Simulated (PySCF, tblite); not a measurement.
# C2H5−: changes of charge

What do calculations give for the changes of charge of C2H5− (`[CH2-]C`)?

Computed with tblite 0.8.0 and PySCF 2.14.0 and routines of our own; the level stands in each step. Atoms count from 0.

## 1. The starting structure

7 atoms, charge -1, multiplicity 1; geometry from: start built from the parent or by distance geometry.

## 2. Relaxing the molecule with GFN2-xTB

What the job is given:

```
{"job": {"kind": "relax", "xc": "GFN2-xTB", "basis": "xTB"}, "charge": -1, "multiplicity": 1}
C      0.848000    -0.128300     0.014600
C     -0.626400     0.138000    -0.027100
H      1.535400     0.693400    -0.010500
H      1.193200    -1.120600    -0.019200
H     -1.041100    -0.240500     0.978300
H     -0.840700     1.193500    -0.187300
H     -1.061700    -0.525800    -0.802800
```

Run with:

```console
OMP_NUM_THREADS=1 python redox_run.py task.json out
```

One launch serves the whole session: the jobs run in the order shown.

The program printed:

```text
step      E/eV     max force
  0    -186.63691    2.340
  1    -186.74063    1.000
  2    -186.80399    0.862
  3    -186.85438    0.643
  4    -186.86901    0.414
  5    -186.87731    0.323
  6    -186.88459    0.358
  7    -186.89446    0.427
  8    -186.91087    0.736
  9    -186.93143    1.694
 10    -186.97789    1.543
 11    -187.18952    1.870
 12    -187.29195    0.758
 13    -187.33004    0.899
 14    -187.35721    0.537
 15    -187.37104    0.417
 16    -187.38726    0.488
 17    -187.39851    0.441
 18    -187.40727    0.268
 19    -187.41136    0.208
 20    -187.41463    0.157
 21    -187.41686    0.155
 22    -187.41949    0.180
 23    -187.42207    0.200
 24    -187.42533    0.277
 25    -187.43052    0.337
 26    -187.43921    0.445
 27    -187.45031    0.625
 28    -187.46625    0.640
 29    -187.48117    0.344
 30    -187.48778    0.283
 31    -187.49295    0.227
 32    -187.49632    0.151
 33    -187.49756    0.099
 34    -187.49778    0.029
 35    -187.49783    0.022
 36    -187.49787    0.017
 37    -187.49790    0.025
 38    -187.49794    0.025
 39    -187.49796    0.013
 40    -187.49796    0.005
```

The steps of the relaxation: (not every step is listed)

```csv
step,energy from step 0 (eV),largest force (eV/Å)
0,0.0000,2.3404
1,-0.1037,0.9999
2,-0.1671,0.8616
3,-0.2175,0.6432
4,-0.2321,0.4136
5,-0.2404,0.3227
6,-0.2477,0.3584
7,-0.2576,0.4269
8,-0.2740,0.7364
10,-0.3410,1.5432
12,-0.6550,0.7582
14,-0.7203,0.5370
16,-0.7503,0.4881
18,-0.7704,0.2684
20,-0.7777,0.1570
22,-0.7826,0.1803
24,-0.7884,0.2770
26,-0.8023,0.4447
28,-0.8293,0.6398
30,-0.8509,0.2829
32,-0.8594,0.1508
34,-0.8609,0.0290
35,-0.8609,0.0221
36,-0.8610,0.0168
37,-0.8610,0.0250
38,-0.8610,0.0245
39,-0.8611,0.0135
40,-0.8611,0.0047
```

Distances of close pairs at the start and the end, largest changes first:

```csv
bond,before (Å),after (Å),change (Å)
C0–H3,1.051,1.139,+0.088
C0–H2,1.072,1.139,+0.067
C1–H4,1.152,1.102,-0.049
C0–C1,1.499,1.526,+0.027
C1–H6,1.110,1.134,+0.024
C1–H5,1.089,1.102,+0.014
```

The next job starts from the end point, and lists it.

## 3. Harmonic vibrations with GFN2-xTB

What the job is given:

```
{"job": {"kind": "ir", "xc": "GFN2-xTB", "basis": "xTB"}, "charge": -1, "multiplicity": 1}
C      0.924122     0.005401     0.334335
C     -0.568235     0.117103     0.035196
H      1.458976     0.499822    -0.541139
H      1.191267    -1.093706     0.199704
H     -1.154295    -0.412619     0.804130
H     -0.888475     1.171497     0.067619
H     -0.956693    -0.277688    -0.954000
```

The program printed:

```text
mode    cm-1     km/mol
  1     353.2      8.36
  2     837.7     57.96
  3     873.9      0.22
  4     969.7     12.29
  5    1182.7      1.35
  6    1275.6      9.26
  7    1393.9    167.73
  8    1530.5     34.67
  9    1551.3     24.05
 10    1558.3     61.78
 11    2343.6    647.35
 12    2393.0    846.60
 13    2484.8    465.43
 14    2819.6    314.07
 15    2847.4    170.13
ZPE 146.035  H(298)-E 157.467  G(298)-E 85.966 kJ/mol  S 239.82 J/(mol K)
```

The strongest bands and the atoms that carry them (share of the mass-weighted mode):

```csv
cm⁻¹,km/mol,atoms
838,58.0,"C0 24 %, H6 22 %, C1 14 %, H2 12 %"
1394,167.7,"H6 31 %, H4 26 %, H5 26 %, C1 13 %"
1558,61.8,"H3 43 %, H2 43 %"
2344,647.4,H6 78 %
2393,846.6,"H3 46 %, H2 45 %"
2485,465.4,"H2 42 %, H3 40 %, H6 13 %"
2820,314.1,"H4 46 %, H5 46 %"
2847,170.1,"H5 48 %, H4 47 %"
```

## 4. Optimising the geometry at PBE0-D3(BJ)/ma-def2-SVP

Settings changed since step 3:

```diff
@@ -1,2 +1,2 @@
-{"job": {"kind": "ir", "xc": "GFN2-xTB", "basis": "xTB"}, "charge": -1, "multiplicity": 1}
+{"job": {"xc": "PBE0", "basis": "ma-def2-SVP", "d3": "d3bj", "grid": 1, "kind": "geom"}, "charge": -1, "multiplicity": 1}
 C      0.924122     0.005401     0.334335
```

The program printed:

```text
step   0  E = -78.98124512  max force = 0.019075
step   1  E = -78.98215417  max force = 0.011335
step   2  E = -78.98291454  max force = 0.003160
step   3  E = -78.98307281  max force = 0.001381
step   4  E = -78.98309170  max force = 0.000572
step   5  E = -78.98309220  max force = 0.000116
optimisation converged
```

Wall time 4.4 s (1 thread of Arm Neoverse V1, shared host); peak memory 0.28 GiB.

Relaxation path:

```
step  energy from step 0 (eV)  largest force component (eV/Å)
   0                   0.0000                          0.9809
   1                  -0.0247                          0.5829
   2                  -0.0454                          0.1625
   3                  -0.0497                          0.0710
   4                  -0.0502                          0.0294
   5                  -0.0503                          0.0060
```

Close pairs (by a distance rule), those that changed most:

| bond | before (Å) | after (Å) | change (Å) |
| --- | --- | --- | --- |
| C0–H3 | 1.139 | 1.113 | -0.026 |
| C0–H2 | 1.139 | 1.113 | -0.026 |
| C1–H5 | 1.102 | 1.110 | +0.007 |
| C1–H4 | 1.102 | 1.110 | +0.007 |
| C0–C1 | 1.526 | 1.520 | -0.006 |
| C1–H6 | 1.134 | 1.134 | +0.000 |

The final coordinates are the input of the step that follows.

```csv
at the end point,value
point group (found at 0.08 Å tolerance),Cs
"rotational constants (GHz, main isotopes)","97.274, 21.879, 20.841"
```

## 5. Harmonic vibrations (C2H5−): PBE0-D3(BJ)/ma-def2-SVP

What the job is given:

```
{"job": {"xc": "PBE0", "basis": "ma-def2-SVP", "d3": "d3bj", "grid": 2, "kind": "hessian"}, "charge": -1, "multiplicity": 1}
C      0.848940    -0.223968     0.375111
C     -0.570613     0.136452    -0.030810
H      1.571865     0.549823     0.032793
H      1.163041    -1.190153    -0.078919
H     -1.299992    -0.619054     0.327496
H     -0.897849     1.088461     0.435981
H     -0.816843     0.264295    -1.130515
```

The program printed:

```text
coarse grid: 5272 points
cycle   1  E = -78.8518302757  dE = -4.948e-02  |g| = 5.738e-01  |ddm| = 2.330e+00
cycle   2  E = -77.9791647074  dE =  8.727e-01  |g| = 1.329e+00  |ddm| = 1.730e+02
cycle   3  E = -78.9528249399  dE = -9.737e-01  |g| = 2.166e-01  |ddm| = 1.727e+02
cycle   4  E = -78.9668737134  dE = -1.405e-02  |g| = 1.030e-01  |ddm| = 4.771e-01
cycle   5  E = -78.9702563661  dE = -3.383e-03  |g| = 2.503e-02  |ddm| = 2.199e-01
cycle   6  E = -78.9704307225  dE = -1.744e-04  |g| = 2.889e-03  |ddm| = 5.513e-02
cycle   7  E = -78.9704336511  dE = -2.929e-06  |g| = 7.572e-04  |ddm| = 1.482e-02
final grid: 49280 points
cycle   8  E = -78.9830808469  dE = -4.646e-06  |g| = 4.760e-03  |ddm| = 2.431e-02
cycle   9  E = -78.9830718300  dE =  9.017e-06  |g| = 7.273e-03  |ddm| = 2.378e-02
cycle  10  E = -78.9830874223  dE = -1.559e-05  |g| = 5.477e-04  |ddm| = 1.305e-02
cycle  11  E = -78.9830875031  dE = -8.080e-08  |g| = 7.262e-05  |ddm| = 1.463e-03
cycle  12  E = -78.9830875047  dE = -1.617e-09  |g| = 1.192e-05  |ddm| = 6.413e-04
cycle  13  E = -78.9830875048  dE = -8.592e-11  |g| = 2.880e-06  |ddm| = 2.500e-04
converged SCF energy = -78.9830875048

mode    cm-1
  1     300.4
  2     702.3
  3     843.1
  4     993.5
  5    1056.7
  6    1205.1
  7    1349.2
  8    1417.1
  9    1427.5
 10    1459.4
 11    2646.4
 12    2950.2
 13    2958.2
 14    2998.3
 15    3022.0
ZPE 151.504  H(298)-E 163.285  G(298)-E 91.234 kJ/mol  S 241.66 J/(mol K)
```

It took 17 s on 1 thread of Arm Neoverse V1, shared host; peak memory 0.79 GiB.

Zero-point energy 151.50 kJ/mol (xTB gave 146.03).

## 6. Single point (C2H5−): CAM-B3LYP-D3(BJ)/ma-def2-TZVP

Geometry: PBE0-D3(BJ)/ma-def2-SVP.

Settings changed since step 5:

```diff
@@ -1,2 +1,2 @@
-{"job": {"xc": "PBE0", "basis": "ma-def2-SVP", "d3": "d3bj", "grid": 2, "kind": "hessian"}, "charge": -1, "multiplicity": 1}
+{"job": {"kind": "sp", "xc": "CAM-B3LYP", "basis": "ma-def2-TZVP", "d3": "d3bj", "grid": 2}, "charge": -1, "multiplicity": 1}
 C      0.848940    -0.223968     0.375111
```

The program printed:

```text
coarse grid: 5272 points
cycle   1  E = -79.0208588928  dE = -4.863e-02  |g| = 5.508e-01  |ddm| = 1.659e+00
cycle   2  E = -78.7494722176  dE =  2.714e-01  |g| = 1.013e+00  |ddm| = 9.575e+00
cycle   3  E = -79.1229074821  dE = -3.734e-01  |g| = 8.096e-02  |ddm| = 8.241e+00
cycle   4  E = -79.1254157139  dE = -2.508e-03  |g| = 4.005e-02  |ddm| = 3.527e-01
cycle   5  E = -79.1259277238  dE = -5.120e-04  |g| = 9.252e-03  |ddm| = 1.116e-01
cycle   6  E = -79.1260288350  dE = -1.011e-04  |g| = 3.243e-03  |ddm| = 1.164e-01
cycle   7  E = -79.1260596455  dE = -3.081e-05  |g| = 1.236e-03  |ddm| = 8.771e-02
cycle   8  E = -79.1260679086  dE = -8.263e-06  |g| = 3.589e-04  |ddm| = 6.165e-02
final grid: 49280 points
cycle   9  E = -79.1235350151  dE = -1.262e-05  |g| = 2.491e-03  |ddm| = 9.439e-02
cycle  10  E = -79.1235345400  dE =  4.751e-07  |g| = 3.015e-03  |ddm| = 4.800e-02
cycle  11  E = -79.1235369485  dE = -2.408e-06  |g| = 2.249e-04  |ddm| = 4.056e-03
cycle  12  E = -79.1235370001  dE = -5.166e-08  |g| = 1.914e-04  |ddm| = 1.053e-02
cycle  13  E = -79.1235370253  dE = -2.515e-08  |g| = 5.222e-05  |ddm| = 4.889e-03
cycle  14  E = -79.1235370375  dE = -1.218e-08  |g| = 2.036e-05  |ddm| = 4.620e-03
cycle  15  E = -79.1235370395  dE = -1.996e-09  |g| = 5.999e-06  |ddm| = 1.559e-03
converged SCF energy = -79.1235370395
```

Run time: 1.7 s. Hardware: 1 thread of Arm Neoverse V1, shared host; peak memory 0.41 GiB.

## 7. Single point (C2H5 radical): CAM-B3LYP-D3(BJ)/ma-def2-TZVP

Geometry: PBE0-D3(BJ)/ma-def2-SVP, that of another charge or spin state.

Settings changed since step 6:

```diff
@@ -1,2 +1,2 @@
-{"job": {"kind": "sp", "xc": "CAM-B3LYP", "basis": "ma-def2-TZVP", "d3": "d3bj", "grid": 2}, "charge": -1, "multiplicity": 1}
+{"job": {"kind": "sp", "xc": "CAM-B3LYP", "basis": "ma-def2-TZVP", "d3": "d3bj", "grid": 2}, "charge": 0, "multiplicity": 2}
 C      0.848940    -0.223968     0.375111
```

The program printed:

```text
final grid: 49280 points
cycle   1  E = -79.0802314635  dE = -2.369e-02  |g| = 2.834e-01  |ddm| = 9.813e-01
cycle   2  E = -79.0895166499  dE = -9.285e-03  |g| = 2.417e-01  |ddm| = 3.234e-01
cycle   3  E = -79.1206027749  dE = -3.109e-02  |g| = 8.550e-03  |ddm| = 1.862e-01
cycle   4  E = -79.1207338345  dE = -1.311e-04  |g| = 2.888e-03  |ddm| = 2.223e-02
cycle   5  E = -79.1207472658  dE = -1.343e-05  |g| = 1.573e-03  |ddm| = 5.906e-03
cycle   6  E = -79.1207493745  dE = -2.109e-06  |g| = 4.740e-04  |ddm| = 1.926e-03
cycle   7  E = -79.1207496471  dE = -2.726e-07  |g| = 1.287e-04  |ddm| = 9.013e-04
cycle   8  E = -79.1207496765  dE = -2.937e-08  |g| = 2.821e-05  |ddm| = 3.295e-04
cycle   9  E = -79.1207496780  dE = -1.439e-09  |g| = 6.639e-06  |ddm| = 9.195e-05
converged SCF energy = -79.1207496780
```

Run time: 2.7 s. Hardware: 1 thread of Arm Neoverse V1, shared host; peak memory 0.42 GiB.

## 8. Relaxing the molecule at PBE0-D3(BJ)/ma-def2-SVP

This step treats C₂H₅ radical, labelled `[CH2]C` (the label fixes atoms and charge, not where charge and spin sit).

What the job is given:

```
{"job": {"xc": "PBE0", "basis": "ma-def2-SVP", "d3": "d3bj", "grid": 1, "kind": "geom"}, "charge": 0, "multiplicity": 2}
C      0.823551    -0.199376     0.097933
C     -0.597444     0.145884    -0.058928
H      1.567302     0.570318     0.161911
H      1.148186    -1.218577     0.022394
H     -1.240649    -0.642327     0.332395
H     -0.831613     1.086266     0.439278
H     -0.864117     0.273476    -1.118000
```

The program printed:

```text
step   0  E = -79.00002545  max force = 0.013950
step   1  E = -79.00105232  max force = 0.003256
step   2  E = -79.00106349  max force = 0.000095
optimisation converged
```

Wall time 3.1 s (1 thread of Arm Neoverse V1, shared host); peak memory 0.42 GiB.

Relaxation path:

```
step  energy from step 0 (eV)  largest force component (eV/Å)
   0                   0.0000                          0.7173
   1                  -0.0279                          0.1674
   2                  -0.0282                          0.0049
```

Close pairs (by a distance rule), those that changed most:

```
 bond  before (Å)  after (Å)  change (Å)
C0–H2       1.072      1.093      +0.021
C0–H3       1.072      1.093      +0.021
C1–H5       1.090      1.102      +0.012
C1–H4       1.090      1.102      +0.012
C0–C1       1.471      1.482      +0.011
C1–H6       1.100      1.109      +0.010
```

The final coordinates are the input of the step that follows.

```csv
at the end point,value
point group (found at 0.08 Å tolerance),Cs
"rotational constants (GHz, main isotopes)","102.4, 22.775, 21.080"
dipole moment (D),0.35
⟨S²⟩,0.755
```

## 9. Harmonic vibrations (C₂H₅ radical, [CH2]C): PBE0-D3(BJ)/ma-def2-SVP

What the job is given:

```
{"job": {"xc": "PBE0", "basis": "ma-def2-SVP", "d3": "d3bj", "grid": 2, "kind": "hessian"}, "charge": 0, "multiplicity": 2}
C      0.831044    -0.200546     0.101215
C     -0.600827     0.146267    -0.059689
H      1.596698     0.577376     0.161417
H      1.172250    -1.236004     0.020492
H     -1.263373    -0.641033     0.334097
H     -0.856334     1.091537     0.444944
H     -0.876937     0.278763    -1.125951
```

The program printed:

```text
coarse grid: 5272 points
cycle   1  E = -78.9727955431  dE = -1.064e-01  |g| = 1.548e-01  |ddm| = 1.659e+00
cycle   2  E = -78.9747243275  dE = -1.929e-03  |g| = 1.577e-01  |ddm| = 2.982e-01
cycle   3  E = -78.9885343745  dE = -1.381e-02  |g| = 1.216e-02  |ddm| = 1.489e-01
cycle   4  E = -78.9886954189  dE = -1.610e-04  |g| = 3.118e-03  |ddm| = 2.535e-02
cycle   5  E = -78.9887073093  dE = -1.189e-05  |g| = 1.125e-03  |ddm| = 6.149e-03
cycle   6  E = -78.9887087822  dE = -1.473e-06  |g| = 6.047e-04  |ddm| = 2.689e-03
final grid: 49280 points
cycle   7  E = -79.0010653341  dE = -9.437e-06  |g| = 3.239e-03  |ddm| = 9.893e-03
cycle   8  E = -79.0010643162  dE =  1.018e-06  |g| = 3.560e-03  |ddm| = 6.216e-03
cycle   9  E = -79.0010713016  dE = -6.985e-06  |g| = 7.815e-05  |ddm| = 3.177e-03
cycle  10  E = -79.0010713060  dE = -4.460e-09  |g| = 4.179e-05  |ddm| = 1.286e-04
cycle  11  E = -79.0010713073  dE = -1.307e-09  |g| = 1.929e-05  |ddm| = 6.072e-05
cycle  12  E = -79.0010713076  dE = -3.218e-10  |g| = 4.147e-06  |ddm| = 3.075e-05
cycle  13  E = -79.0010713077  dE = -2.274e-11  |g| = 4.570e-07  |ddm| = 1.074e-05
converged SCF energy = -79.0010713077

mode    cm-1
  1     120.0
  2     488.3
  3     804.0
  4     962.3
  5    1097.8
  6    1172.7
  7    1372.6
  8    1439.3
  9    1450.2
 10    1462.7
 11    2992.9
 12    3088.6
 13    3142.5
 14    3167.5
 15    3282.1
ZPE 155.775  H(298)-E 168.631  G(298)-E 92.546 kJ/mol  S 255.19 J/(mol K)
```

Wall time 32 s (1 thread of Arm Neoverse V1, shared host); peak memory 0.89 GiB.

Zero-point energy 155.78 kJ/mol (xTB gave 152.85).

(Part 1 of 3 ends here.)
